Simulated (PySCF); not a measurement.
**BF⁻ at other levels of theory**


Computed with PySCF 2.14.0. Level: method and basis as typed in the scripts.

**1. Where the work starts**

BF⁻: 2 atoms, charge -1, spin multiplicity 2.

Bond lengths: B1–F2 1.308 Å.

**2. The base run**

Input file input.py:

```python
from pyscf import gto, scf, cc

mol = gto.M(
    atom='B 0 0 0; F 0 0 1.308',
    basis='def2-svp',
    charge=-1,
    spin=1,
    verbose=3,
)
mf = scf.UHF(mol)
mf.kernel()
mycc = cc.CCSD(mf, frozen=2)
mycc.kernel()
e = mycc.eaccsd(nroots=3)[0]
print('roots (eV) =', (e*27.211386).round(3))
mf.dip_moment()
print('orbital energies (hartree):', [e[max(0, n-3):n+3].round(4) for e, n in zip(mf.mo_energy, mol.nelec)])
```

The run is started by

```console
OMP_NUM_THREADS=1 python input.py
```

What it wrote:

```text
WARN: HOMO 0.0643585682402116 >= LUMO 0.0643585682402116

converged SCF energy = -123.928404186427  <S^2> = 0.75929875  2S+1 = 2.0092772
E(UCCSD) = -124.1903323417786  E_corr = -0.2619281553518851
roots (eV) = [ 9.211  9.556 10.263]

WARN: System has nonzero charge -1; the dipole moment is origin-dependent.
Location of origin: [0. 0. 0.]

Dipole moment(X, Y, Z, Debye):  0.00000, -0.00000,  0.74832
orbital energies (hartree): [array([-0.4302, -0.1296,  0.0469,  0.3586,  0.4596,  0.633 ]), array([-0.4272, -0.415 , -0.0659,  0.3756,  0.4128,  0.4757])]
```

It took 2.5 s on 1 thread of Arm Neoverse N1, shared host; peak memory 0.12 GiB.

In short: E(SCF) = -123.928404 Eh, E(CCSD) − E(SCF) = -0.26193 Eh, ⟨S²⟩ = 0.759, attachment roots 9.211, 9.556, 10.263 eV.

The bond length is a typed value, not an optimised one. Positive EA roots mean that the added electron is unbound. The dipole of an ion depends on the origin.

**3. Population analysis**

Variant 1 changes step after the SCF: eomea → analyze.

Input file input.py:

```python
from pyscf import gto, scf

mol = gto.M(
    atom='B 0 0 0; F 0 0 1.308',
    basis='def2-svp',
    charge=-1,
    spin=1,
    verbose=3,
)
mf = scf.UHF(mol)
mf.kernel()
mf.analyze()
print('orbital energies (hartree):', [e[max(0, n-3):n+3].round(4) for e, n in zip(mf.mo_energy, mol.nelec)])
```

The run is started by

```console
OMP_NUM_THREADS=1 python input.py
```

What it wrote:

```text
converged SCF energy = -123.928404186427  <S^2> = 0.75929875  2S+1 = 2.0092772
**** MO energy ****
                             alpha | beta                alpha | beta
MO #1   energy= -26.0449996712727  | -26.0390038677524  occ= 1 | 1
MO #2   energy= -7.37330628229644  | -7.3625149622056   occ= 1 | 1
MO #3   energy= -1.35106496682948  | -1.33696981921412  occ= 1 | 1
MO #4   energy= -0.537971939619804 | -0.524959792659408 occ= 1 | 1
MO #5   energy= -0.465642003109007 | -0.427238860840843 occ= 1 | 1
MO #6   energy= -0.430192029759645 | -0.415017129779872 occ= 1 | 1
MO #7   energy= -0.129581776682372 | -0.0658863104927407 occ= 1 | 1
MO #8   energy= 0.0468573462857291 | 0.375556353992827  occ= 1 | 0
MO #9   energy= 0.358617381666829  | 0.41278976212391   occ= 0 | 0
MO #10  energy= 0.459595633782106  | 0.475679602419343  occ= 0 | 0
MO #11  energy= 0.633007286928489  | 0.657665020424993  occ= 0 | 0
MO #12  energy= 0.705815702372783  | 0.777841314051287  occ= 0 | 0
MO #13  energy= 0.765355080542983  | 0.815755662644754  occ= 0 | 0
MO #14  energy= 1.0301839084565    | 1.0494848639848    occ= 0 | 0
MO #15  energy= 1.53815741130147   | 1.59659212827346   occ= 0 | 0
MO #16  energy= 1.53881154013732   | 1.59965196885347   occ= 0 | 0
MO #17  energy= 1.60528741747842   | 1.6142531270829    occ= 0 | 0
MO #18  energy= 1.61364691399376   | 1.64140257186562   occ= 0 | 0
MO #19  energy= 1.63754453908483   | 1.67117452201438   occ= 0 | 0
MO #20  energy= 1.8118618683159    | 1.81699650093181   occ= 0 | 0
MO #21  energy= 1.81549758567717   | 1.8319794101606    occ= 0 | 0
MO #22  energy= 2.07290810148638   | 2.0762984498337    occ= 0 | 0
MO #23  energy= 2.25336754594559   | 2.26761079570052   occ= 0 | 0
MO #24  energy= 3.69505373401299   | 3.70487859784245   occ= 0 | 0
MO #25  energy= 3.69508342284342   | 3.7048812364097    occ= 0 | 0
MO #26  energy= 3.97227877320868   | 3.97562596578336   occ= 0 | 0
MO #27  energy= 3.97416312895908   | 3.98800837933646   occ= 0 | 0
MO #28  energy= 4.4697282975667    | 4.47541503711665   occ= 0 | 0

To work with the spin densities directly, `use mulliken_meta_spin()` only printing them here.

 ** Mulliken spin pop alpha/beta on meta-lowdin orthogonal AOs **
 ** Mulliken Spin Density (per atom)  **
spin density of  0 B =      0.94453
spin density of  1 F =      0.05547
 ** Mulliken pop alpha/beta on meta-lowdin orthogonal AOs **
 ** Mulliken atomic charges   ( Nelec_alpha | Nelec_beta ) **
charge of  0B =     -0.64387  (     3.29420      2.34967 )
charge of  1F =     -0.35613  (     4.70580      4.65033 )

WARN: System has nonzero charge -1; the dipole moment is origin-dependent.
Location of origin: [0. 0. 0.]

Dipole moment(X, Y, Z, Debye):  0.00000, -0.00000,  0.74832
orbital energies (hartree): [array([-0.4302, -0.1296,  0.0469,  0.3586,  0.4596,  0.633 ]), array([-0.4272, -0.415 , -0.0659,  0.3756,  0.4128,  0.4757])]
```

It took 1.4 s on 1 thread of Arm Neoverse N1, shared host; peak memory 0.13 GiB.

Result: E(SCF) = -123.928404 Eh (no change), ⟨S²⟩ = 0.759.

**4. Geometry optimisation**

Variant 2 changes step after the SCF: eomea → optimize.

Input file input.py:

```python
from pyscf import gto, scf
from pyscf.geomopt.geometric_solver import optimize

mol = gto.M(
    atom='B 0 0 0; F 0 0 1.308',
    basis='def2-svp',
    charge=-1,
    spin=1,
    verbose=3,
)
mf = scf.UHF(mol)
mf.kernel()
mol_eq = optimize(mf, maxsteps=30)
print('optimised geometry (angstrom)')
print(mol_eq.tostring('raw'))
print('orbital energies (hartree):', [e[max(0, n-3):n+3].round(4) for e, n in zip(mf.mo_energy, mol.nelec)])
```

The run is started by

```console
OMP_NUM_THREADS=1 python input.py
```

What it wrote:

```text
converged SCF energy = -123.928404186427  <S^2> = 0.75929875  2S+1 = 2.0092772
input.py

Current date and time:

#|     Arguments passed to driver run_optimizer():      |#
logIni                    <dir>
maxiter                   30
----------------------------------------------------------
Custom engine selected.
Bonds will be generated from interatomic distances less than 1.20 times sum of covalent radii
6 internal coordinates being used (instead of 6 Cartesians)
Internal coordinate system (atoms numbered from 1):
Distance 1-2
Translation-X 1-2
Translation-Y 1-2
Translation-Z 1-2
Rotation-A 1-2
Rotation-B 1-2
Rotation-C 1-2
> ===== Optimization Info: ====
> Job type: Energy minimization
> Maximum number of optimization cycles: 30
> Initial / maximum trust radius (Angstrom): 0.100 / 0.300
> Convergence Criteria:
> Will converge when all 5 criteria are reached:
>  |Delta-E| < 1.00e-06
>  RMS-Grad  < 3.00e-04
>  Max-Grad  < 4.50e-04
>  RMS-Disp  < 1.20e-03
>  Max-Disp  < 1.80e-03
> === End Optimization Info ===

Geometry optimization cycle 1
Cartesian coordinates (Angstrom)
 Atom        New coordinates             dX        dY        dZ
   B   0.000000   0.000000   0.000000    0.000000  0.000000  0.000000
   F   0.000000   0.000000   1.308000    0.000000  0.000000  0.000000

WARN: Mole.unit (angstrom) is changed to Bohr

converged SCF energy = -123.928404186433  <S^2> = 0.75929833  2S+1 = 2.0092768
--------------- UHF_Scanner gradients ---------------
         x                y                z
0 B     0.0000000000    -0.0000000000     0.0450705046
1 F    -0.0000000000     0.0000000000    -0.0450705046
----------------------------------------------
cycle 1: E = -123.928404186  dE = -123.928  norm(grad) = 0.0637393
Step    0 : Gradient = 4.507e-02/4.507e-02 (rms/max) Energy = -123.9284041864
Hessian Eigenvalues: 5.00000e-02 5.00000e-02 5.00000e-02 ... 5.00000e-02 5.00000e-02 6.50195e-01

Geometry optimization cycle 2
Cartesian coordinates (Angstrom)
 Atom        New coordinates             dX        dY        dZ
   B  -0.000000   0.000000  -0.018341   -0.000000  0.000000 -0.018341
   F   0.000000  -0.000000   1.326341    0.000000 -0.000000  0.018341
converged SCF energy = -123.930542843561  <S^2> = 0.75984003  2S+1 = 2.0098159
--------------- UHF_Scanner gradients ---------------
         x                y                z
0 B     0.0000000000    -0.0000000000     0.0177115165
1 F    -0.0000000000     0.0000000000    -0.0177115165
----------------------------------------------
cycle 2: E = -123.930542844  dE = -0.00213866  norm(grad) = 0.0250479
Step    1 : Displace = 1.834e-02/1.834e-02 (rms/max) Trust = 1.000e-01 (=) Grad = 1.771e-02/1.771e-02 (rms/max) E (change) = -123.9305428436 (-2.139e-03) Quality = 1.369
Hessian Eigenvalues: 5.00000e-02 5.00000e-02 5.00000e-02 ... 5.00000e-02 5.00000e-02 3.94685e-01

Geometry optimization cycle 3
Cartesian coordinates (Angstrom)
 Atom        New coordinates             dX        dY        dZ
   B  -0.000000   0.000000  -0.030214   -0.000000  0.000000 -0.011873
   F   0.000000  -0.000000   1.338214    0.000000 -0.000000  0.011873
converged SCF energy = -123.931003027915  <S^2> = 0.76019734  2S+1 = 2.0101715
--------------- UHF_Scanner gradients ---------------
         x                y                z
0 B     0.0000000000    -0.0000000000     0.0031752257
1 F    -0.0000000000     0.0000000000    -0.0031752257
----------------------------------------------
cycle 3: E = -123.931003028  dE = -0.000460184  norm(grad) = 0.00449045
Step    2 : Displace = 1.187e-02/1.187e-02 (rms/max) Trust = 1.414e-01 (+) Grad = 3.175e-03/3.175e-03 (rms/max) E (change) = -123.9310030279 (-4.602e-04) Quality = 1.158
Hessian Eigenvalues: 5.00000e-02 5.00000e-02 5.00000e-02 ... 5.00000e-02 5.00000e-02 3.23928e-01

Geometry optimization cycle 4
Cartesian coordinates (Angstrom)
 Atom        New coordinates             dX        dY        dZ
   B  -0.000000   0.000000  -0.032808   -0.000000  0.000000 -0.002594
   F   0.000000  -0.000000   1.340808    0.000000 -0.000000  0.002594
converged SCF energy = -123.931019938233  <S^2> = 0.76027527  2S+1 = 2.010249
--------------- UHF_Scanner gradients ---------------
         x                y                z
0 B     0.0000000000     0.0000000000     0.0002914869
1 F    -0.0000000000    -0.0000000000    -0.0002914869
----------------------------------------------
cycle 4: E = -123.931019938  dE = -1.69103e-05  norm(grad) = 0.000412225
Step    3 : Displace = 2.594e-03/2.594e-03 (rms/max) Trust = 2.000e-01 (+) Grad = 2.915e-04/2.915e-04 (rms/max) E (change) = -123.9310199382 (-1.691e-05) Quality = 1.087
Hessian Eigenvalues: 5.00000e-02 5.00000e-02 5.00000e-02 ... 5.00000e-02 5.00000e-02 2.94192e-01

Geometry optimization cycle 5
Cartesian coordinates (Angstrom)
 Atom        New coordinates             dX        dY        dZ
   B  -0.000000   0.000000  -0.033070   -0.000000 -0.000000 -0.000262
   F   0.000000  -0.000000   1.341070    0.000000  0.000000  0.000262
converged SCF energy = -123.931020085269  <S^2> = 0.7602823  2S+1 = 2.010256
--------------- UHF_Scanner gradients ---------------
         x                y                z
0 B    -0.0000000000    -0.0000000000     0.0000046331
1 F     0.0000000000     0.0000000000    -0.0000046331
----------------------------------------------
cycle 5: E = -123.931020085  dE = -1.47036e-07  norm(grad) = 6.55225e-06
Step    4 : Displace = 2.622e-04/2.622e-04 (rms/max) Trust = 2.828e-01 (+) Grad = 4.633e-06/4.633e-06 (rms/max) E (change) = -123.9310200853 (-1.470e-07) Quality = 1.018
Hessian Eigenvalues: 5.00000e-02 5.00000e-02 5.00000e-02 ... 5.00000e-02 5.00000e-02 2.94192e-01
Converged! =D

    #| If this code has benefited your research, please support us by citing: |#
    #| Wang, L.-P.; Song, C.C. (2016) "Geometry optimization made simple with |#
    #| translation and rotation coordinates", J. Chem, Phys. 144, 214108.     |#
    #|                                     |#
optimised geometry (angstrom)
B          -0.00000000        0.00000000       -0.03307001
F           0.00000000       -0.00000000        1.34107001
orbital energies (hartree): [array([-0.4302, -0.1296,  0.0469,  0.3586,  0.4596,  0.633 ]), array([-0.4272, -0.415 , -0.0659,  0.3756,  0.4128,  0.4757])]
```

Wall time 2.4 s (1 thread of Arm Neoverse N1, shared host).

Result: at the starting geometry E(SCF) = -123.928404 Eh (no change), ⟨S²⟩ = 0.759, optimised bond 1.374 Å in 5 steps; the optimisation lowers the energy by 0.071 eV.

The steps of the relaxation:

```tsv
step	energy from step 1 (hartree)
1	0.000000
2	-0.002139
3	-0.002599
4	-0.002616
5	-0.002616
```

The bond:

```tsv
bond	before (Å)	after (Å)	change (Å)
B1–F2	1.308	1.374	+0.066
```

**5. Gradient**

Variant 3 changes step after the SCF: eomea → gradient.

Input file input.py:

```python
from pyscf import gto, scf

mol = gto.M(
    atom='B 0 0 0; F 0 0 1.308',
    basis='def2-svp',
    charge=-1,
    spin=1,
    verbose=3,
)
mf = scf.UHF(mol)
mf.kernel()
mf.nuc_grad_method().kernel()
mf.dip_moment()
print('orbital energies (hartree):', [e[max(0, n-3):n+3].round(4) for e, n in zip(mf.mo_energy, mol.nelec)])
```

The run is started by

```console
OMP_NUM_THREADS=1 python input.py
```

What it wrote:

```text
WARN: HOMO 0.0643585682402116 >= LUMO 0.0643585682402116

converged SCF energy = -123.928404186427  <S^2> = 0.75929875  2S+1 = 2.0092772
--------------- UHF gradients ---------------
         x                y                z
0 B     0.0000000000    -0.0000000000     0.0450704822
1 F    -0.0000000000     0.0000000000    -0.0450704822
----------------------------------------------

WARN: System has nonzero charge -1; the dipole moment is origin-dependent.
Location of origin: [0. 0. 0.]

Dipole moment(X, Y, Z, Debye):  0.00000, -0.00000,  0.74832
orbital energies (hartree): [array([-0.4302, -0.1296,  0.0469,  0.3586,  0.4596,  0.633 ]), array([-0.4272, -0.415 , -0.0659,  0.3756,  0.4128,  0.4757])]
```

Run time: 1.5 s. Hardware: 1 thread of Arm Neoverse N1, shared host.

This run: E(SCF) = -123.928404 Eh (no change), ⟨S²⟩ = 0.759, gradient on the second atom -0.0451 Eh/bohr.

**6. CISD**

Variant 4 changes step after the SCF: eomea → cisd.

Input file input.py:

```python
from pyscf import gto, scf, ci

mol = gto.M(
    atom='B 0 0 0; F 0 0 1.308',
    basis='def2-svp',
    charge=-1,
    spin=1,
    verbose=3,
)
mf = scf.UHF(mol)
mf.kernel()
ci.CISD(mf, frozen=2).kernel()
mf.dip_moment()
print('orbital energies (hartree):', [e[max(0, n-3):n+3].round(4) for e, n in zip(mf.mo_energy, mol.nelec)])
```

The run is started by

```console
OMP_NUM_THREADS=1 python input.py
```

What it wrote:

```text
WARN: HOMO 0.0643585682402116 >= LUMO 0.0643585682402116

converged SCF energy = -123.928404186427  <S^2> = 0.75929875  2S+1 = 2.0092772
E(UCISD) = -124.1745301742311  E_corr = -0.2461259878044256

WARN: System has nonzero charge -1; the dipole moment is origin-dependent.
Location of origin: [0. 0. 0.]

Dipole moment(X, Y, Z, Debye):  0.00000, -0.00000,  0.74832
orbital energies (hartree): [array([-0.4302, -0.1296,  0.0469,  0.3586,  0.4596,  0.633 ]), array([-0.4272, -0.415 , -0.0659,  0.3756,  0.4128,  0.4757])]
```

Wall time 1.5 s (1 thread of Arm Neoverse N1, shared host).

Outcome: E(SCF) = -123.928404 Eh (no change), E(CISD) − E(SCF) = -0.24613 Eh, ⟨S²⟩ = 0.759.

**7. Side by side**

```tsv
run	E(SCF) (hartree)	from base (eV)	gap, α spin (eV)	after the SCF
base	-123.928404	0	8.48	CCSD correlation -7.127 eV, core frozen, first root 9.21 eV
population analysis	-123.928404	0.0000	8.48	n/a
geometry optimisation	-123.928404	0.0000	8.48	bond 1.374 Å, -0.071 eV
gradient	-123.928404	0.0000	8.48	n/a
CISD	-123.928404	0.0000	8.48	CISD correlation -6.697 eV, core frozen
```

SCF columns refer to the geometry typed in the script.

Wall time on 1 thread of Arm Neoverse N1, shared host, start-up included: base 2.5 s; population analysis 1.4 s; geometry optimisation 2.4 s; gradient 1.5 s; CISD 1.5 s.

**Reading.** The highest filled level of this anion is positive: the basis lacks diffuse functions or the electron is not bound, so these numbers hang on the basis.
